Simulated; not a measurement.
Rutile GeO2 was calculated with G0W0@HSE06 (hard PAW, contour deformation).

The cell has the measured lattice parameters. Conventional cell: a = 4.4066 Å, b = 4.4066 Å, c = 2.8619 Å, α = 90.00°, β = 90.00°, γ = 90.00°.

The quasiparticle gap at Γ at a fixed k mesh 2×2×2:

| response cutoff | value (eV) |
|---|---|
| 250 eV, 916 empty bands | 4.754 |
| 300 eV, 1205 empty bands | 4.775 |
| 400 eV, 1855 empty bands | 4.799 |
| 500 eV, 2592 empty bands | 4.814 |

Question: Taking the value to converge with the response cutoff E as E^(−3/2), extrapolate from the last two rows.

Answer: With y = y∞ + c/w and weights w = 8000 and 11180 for the last two rows, y∞ = (w2 y2 − w1 y1)/(w2 − w1) = (11180 × 4.814 − 8000 × 4.799)/3180 = 4.852 eV, which lies 0.038 beyond the last row. Successive pairs of rows give 4.842, 4.843, 4.852. The limit also hangs on the law assumed, so its last digits aren't firm.

The other settings are not extrapolated, so this is the limit in one setting alone.

Spin–orbit coupling is not included.

Note: filled d or f shells below the valence bands can shift G0W0 gaps through exchange with them, which wasn't tested here. Note: GW on a hybrid start was not checked against another program.

The program is a first-principles code.
